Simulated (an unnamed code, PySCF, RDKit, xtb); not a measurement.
# CH5F2N2O+: a search for the lowest isomer, part 3 of 3

Task: start from the formula CH5F2N2O+ (charge +1), draw up candidate structures, narrow them down in stages, and characterise the one that lies lowest at 298.15 K.

xtb, the unnamed code and PySCF; isolated molecules. The steps go on from the part before.

## (17) NMR shieldings (GIAO PBE0/pcSseg-1)

An in-house driver calls PySCF's response routines at GIAO PBE0/pcSseg-1; it has no typed input.

The program printed:

```text
coarse grid: 9568 points
cycle   1  E = -424.5579098551  dE =  1.430e+00  |g| = 9.616e-01  |ddm| = 2.751e+00
cycle   2  E = -424.4388684076  dE =  1.190e-01  |g| = 1.340e+00  |ddm| = 1.198e+00
cycle   3  E = -424.7201660230  dE = -2.813e-01  |g| = 5.755e-02  |ddm| = 6.736e-01
cycle   4  E = -424.7205123822  dE = -3.464e-04  |g| = 3.613e-02  |ddm| = 5.426e-02
cycle   5  E = -424.7207241437  dE = -2.118e-04  |g| = 9.229e-03  |ddm| = 2.314e-02
cycle   6  E = -424.7207383289  dE = -1.419e-05  |g| = 1.401e-03  |ddm| = 5.035e-03
cycle   7  E = -424.7207385425  dE = -2.136e-07  |g| = 7.637e-04  |ddm| = 1.076e-03
final grid: 94472 points
cycle   8  E = -424.7695436258  dE = -3.509e-05  |g| = 9.002e-03  |ddm| = 1.883e-02
cycle   9  E = -424.7695336061  dE =  1.002e-05  |g| = 1.185e-02  |ddm| = 1.084e-02
cycle  10  E = -424.7695584109  dE = -2.480e-05  |g| = 5.551e-04  |ddm| = 6.198e-03
cycle  11  E = -424.7695584542  dE = -4.326e-08  |g| = 2.007e-04  |ddm| = 3.871e-04
cycle  12  E = -424.7695584607  dE = -6.461e-09  |g| = 5.512e-05  |ddm| = 1.240e-04
cycle  13  E = -424.7695584612  dE = -5.159e-10  |g| = 1.657e-05  |ddm| = 4.227e-05
converged SCF energy = -424.7695584612

GIAO shielding tensors (ppm)
atom      isotropic    diamagn.    paramagn.     s11        s22        s33       span
  0 C       62.203     236.761    -174.558     47.208     63.419     75.982     28.775
  1 F      257.864     463.658    -205.794    181.028    259.419    333.144    152.115
  2 F      247.440     473.750    -226.309    176.396    211.677    354.248    177.852
  3 N      188.914     315.162    -126.247    168.793    174.960    222.990     54.196
  4 N      154.348     317.653    -163.305    126.736    151.887    184.422     57.686
  5 O      226.388     395.490    -169.102    176.523    223.060    279.581    103.059
  6 H       25.097      27.971      -2.874     18.406     21.889     34.996     16.590
  7 H       25.024      25.315      -0.291     18.271     20.775     36.026     17.755
  8 H       26.743      26.882      -0.139     20.282     26.337     33.609     13.327
  9 H       26.687      29.219      -2.533     19.722     21.675     38.662     18.940
 10 H       23.934      29.457      -5.524     16.334     24.112     31.354     15.020
```

Isotropic shieldings, averaged over atoms that the bond graph makes equivalent (absolute, not shifts):

```
      atoms  shielding (ppm)
         C1             62.2
     F2, F3            252.7
         N4            188.9
         N5            154.3
         O6            226.4
H7, H8, H11            24.68
         H9            26.74
        H10            26.69
```

## (18) One electron fewer at the same geometry (PBE0/def2-SVPD)

Input file input.yaml:

```yaml
crystal:
  periodic: [false, false, false]
  atoms:
    - symbol: C
      position_ang: [-1.118537, -1.732348, 0.525823]
    - symbol: F
      position_ang: [-1.709536, -2.895959, 0.345085]
    - symbol: F
      position_ang: [-0.666780, -1.705453, 1.802779]
    - symbol: "N"
      position_ang: [-1.546674, 0.577384, 0.375802]
    - symbol: N
      position_ang: [-2.115490, -0.710241, 0.318395]
    - symbol: O
      position_ang: [-0.118321, -1.466381, -0.330372]
    - symbol: H
      position_ang: [-1.244134, 0.891975, 1.316675]
    - symbol: H
      position_ang: [-2.199446, 1.269154, -0.020583]
    - symbol: H
      position_ang: [-2.906205, -0.799847, 0.958547]
    - symbol: H
      position_ang: [0.630898, -2.068279, -0.194280]
    - symbol: H
      position_ang: [-0.707297, 0.551603, -0.233607]
basis:
  gaussian: {orbitals: def2-SVPD}
total_charge: 2
magnetization: {spin_polarized: true, initial_magnetization: 1}
hamiltonian: {xc: {name: PBE0}}
```

Run with:

```sh
$ dft run input.yaml --threads 2 --pin off --max-ram 4350MiB --events-out events.jsonl --progress --plain --runs-dir runs
```

The program printed, shortened:

```text
Warning: RAYON_NUM_THREADS=2 ignored (pool sized by the plan → 2); use --threads N
Functional definition: PBE0
  name "PBE0"
[...]
1394 factors; their error is unknown
[...]
mean field -11534.99527508 eV, -423.9032576586 hartree, gradient 2.2e-5 eV, S^2 0.755978; 2 other end points of the search recorded, 0 dependent functions left out
reference -11534.99531361 eV, -423.9032590744 hartree; 25, 24 occupied and 144, 145 virtual orbitals, 1394 factors
Total energy: -11534.99531361 eV, -423.9032590744 hartree
```

It took 12 s on 2 threads of Arm Neoverse V1, shared host; peak memory 0.53 GiB.

Difference from the parent: 16.88 eV.

## (19) One electron more at the same geometry (PBE0/def2-SVPD)

Input file input.yaml:

```yaml
crystal:
  periodic: [false, false, false]
  atoms:
    - {symbol: C, position_ang: [-1.118537, -1.732348, 0.525823]}
    - {symbol: F, position_ang: [-1.709536, -2.895959, 0.345085]}
    - {symbol: F, position_ang: [-0.666780, -1.705453, 1.802779]}
    - {symbol: "N", position_ang: [-1.546674, 0.577384, 0.375802]}
    - {symbol: "N", position_ang: [-2.115490, -0.710241, 0.318395]}
    - {symbol: O, position_ang: [-0.118321, -1.466381, -0.330372]}
    - {symbol: H, position_ang: [-1.244134, 0.891975, 1.316675]}
    - {symbol: H, position_ang: [-2.199446, 1.269154, -0.020583]}
    - {symbol: H, position_ang: [-2.906205, -0.799847, 0.958547]}
    - {symbol: H, position_ang: [0.630898, -2.068279, -0.194280]}
    - {symbol: H, position_ang: [-0.707297, 0.551603, -0.233607]}
basis:
  gaussian:
    orbitals: def2-SVPD
magnetization:
  spin_polarized: true
  initial_magnetization: 1
hamiltonian:
  xc: pbe0
scf:
  lower_state_search: "off"
```

Run with:

```sh
$ dft run input.yaml --threads 2 --pin off --max-ram 4350MiB --events-out events.jsonl --progress --plain --runs-dir runs
```

The program printed, shortened:

```text
Warning: RAYON_NUM_THREADS=2 ignored (pool sized by the plan → 2); use --threads N
Functional definition: PBE0
  name "PBE0"
[...]
1394 factors; their error is unknown
[...]
mean field -11555.52414568 eV, -424.6576797382 hartree, gradient 9.2e-6 eV, S^2 0.750588; 0 other end points of the search recorded, 0 dependent functions left out
reference -11555.52418249 eV, -424.6576810907 hartree; 26, 25 occupied and 143, 144 virtual orbitals, 1394 factors
Total energy: -11555.52418249 eV, -424.6576810907 hartree
Checks for a lower state left out: stability, starts, cluster_reference, orbital_swaps, neighbouring_geometries, increment
```

Wall time 7.8 s (2 threads of Arm Neoverse V1, shared host); peak memory 0.47 GiB.

Parent less the species with the added electron: 3.65 eV.

## (20) The triplet at the same geometry (PBE0/def2-SVPD)

Input file input.yaml:

```yaml
crystal:
  periodic: [false, false, false]
  atoms:
    - symbol: C
      position_ang: [-1.118537, -1.732348, 0.525823]
    - symbol: F
      position_ang: [-1.709536, -2.895959, 0.345085]
    - symbol: F
      position_ang: [-0.666780, -1.705453, 1.802779]
    - symbol: N
      position_ang: [-1.546674, 0.577384, 0.375802]
    - symbol: N
      position_ang: [-2.115490, -0.710241, 0.318395]
    - symbol: O
      position_ang: [-0.118321, -1.466381, -0.330372]
    - symbol: H
      position_ang: [-1.244134, 0.891975, 1.316675]
    - symbol: H
      position_ang: [-2.199446, 1.269154, -0.020583]
    - symbol: H
      position_ang: [-2.906205, -0.799847, 0.958547]
    - symbol: H
      position_ang: [0.630898, -2.068279, -0.194280]
    - symbol: H
      position_ang: [-0.707297, 0.551603, -0.233607]
basis:
  gaussian: {orbitals: def2-SVPD}
total_charge: 1
magnetization: {spin_polarized: true, initial_magnetization: 2}
hamiltonian: {xc: {name: PBE0}}
```

Run with:

```sh
$ dft run input.yaml --threads 2 --pin off --max-ram 4350MiB --events-out events.jsonl --progress --plain --runs-dir runs
```

The program printed, shortened:

```text
Warning: RAYON_NUM_THREADS=2 ignored (pool sized by the plan → 2); use --threads N
Functional definition: PBE0
  name "PBE0"
[...]
1394 factors; their error is unknown
[...]
mean field -11544.22747498 eV, -424.2425347470 hartree, gradient 9.1e-6 eV, S^2 2.005867; 2 other end points of the search recorded, 0 dependent functions left out
reference -11544.22751479 eV, -424.2425362100 hartree; 26, 24 occupied and 143, 145 virtual orbitals, 1394 factors
Total energy: -11544.22751479 eV, -424.2425362100 hartree
```

It took 14 s on 2 threads of Arm Neoverse V1, shared host; peak memory 0.53 GiB.

It lies 7.65 eV above the singlet.

## (21) Summary of results

This closing draws on all 3 parts.

| quantity | value |
| --- | --- |
| lowest structure found | [NH3+]NC(O)(F)F, singlet, C1 |
| next finalist | [NH3+]NC(O)(F)F, singlet, 0.3 kcal/mol higher in G |
| share at equilibrium, among the finalists | 62.0 % |
| funnel | 67 starts, 55 minima at GFN2-xTB, 15 screening runs, 1 rescued, 6 relaxed, 4 ranked |
| harmonic wavenumbers, lowest and highest (PBE0-D3(BJ)/def2-SVP) | 92 and 3815 cm⁻¹ |
| rotational constants, same geometry | 0.18, 0.09769, 0.09637 cm⁻¹ |
| HOMO energy (PBE0/def2-SVPD) | -14.38 eV |
| LUMO energy (PBE0/def2-SVPD) | -5.17 eV |
| HOMO–LUMO gap (PBE0/def2-SVPD) | 9.21 eV |
| lowest excitation (TD-B3LYP/def2-SVPD) | 7.42 eV (f = 0.008) |
| strongest of the states computed, same level | 9.12 eV (f = 0.036) |
| lowest triplet excitation, same level, Tamm-Dancoff | 7.14 eV |
| vertical ionisation energy | 16.88 eV |
| vertical recombination energy (electron added) | 3.65 eV |
| vertical triplet less singlet | +7.65 eV |

In words: The lowest structure found is `[NH3+]NC(O)(F)F`. The next finalist is drawn with the same bonds. At 0.3 kcal/mol the two aren't resolved. GFN2-xTB, r2SCAN-D4/def2-SVP, PBE0-D3(BJ)/def2-SVP, HF/def2-SVP and MP2/def2-SVP already put its bonding pattern lowest among the structures in one piece; HF/STO-3G favours the singlet NOC([NH3+])(F)F (c738a, not a finalist). 5 minima inside the window were never screened. Lowest found is not proven lowest: the search is finite, and each finalist counts with one conformer. Patterns outside the rules of the enumeration were met only by chance.
